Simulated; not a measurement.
## HgS (P3₁21, No. 152)

Method: rVV10 (plane waves, PAW).

Numerical settings: plane-wave cutoff 500 eV, 12×12×4 k mesh (along the axes of the cell as run), gaussian smearing 0.02 eV, scalar-relativistic PAW data made under PBE.

Cell (relaxed at this level):

```cif
data_Hg3S3
_chemical_formula_sum 'Hg3 S3'
_space_group_name_H-M_alt 'P3121'
_space_group_IT_number 152
_space_group_name_Hall 'P 31 2"'
_cell_length_a 4.23800
_cell_length_b 4.23800
_cell_length_c 9.66858
_cell_angle_alpha 90.000
_cell_angle_beta 90.000
_cell_angle_gamma 120.000
loop_
_atom_site_label
_atom_site_type_symbol
_atom_site_symmetry_multiplicity
_atom_site_Wyckoff_symbol
_atom_site_fract_x
_atom_site_fract_y
_atom_site_fract_z
_atom_site_occupancy
Hg1 Hg 3 a 0.27874 0.27874 0.00000 1
S1 S 3 b 0.50516 0.50516 0.50000 1
```

For HgS (P3₁21, No. 152), the band gap is 1.16 eV (on the SCF k mesh).

Note: the volume lies 6 % above that of the published cell.

Spin–orbit coupling is not included.

Static lattice: no zero-point or thermal effects.

It cost very roughly 2.3 core-minutes of CPU time.
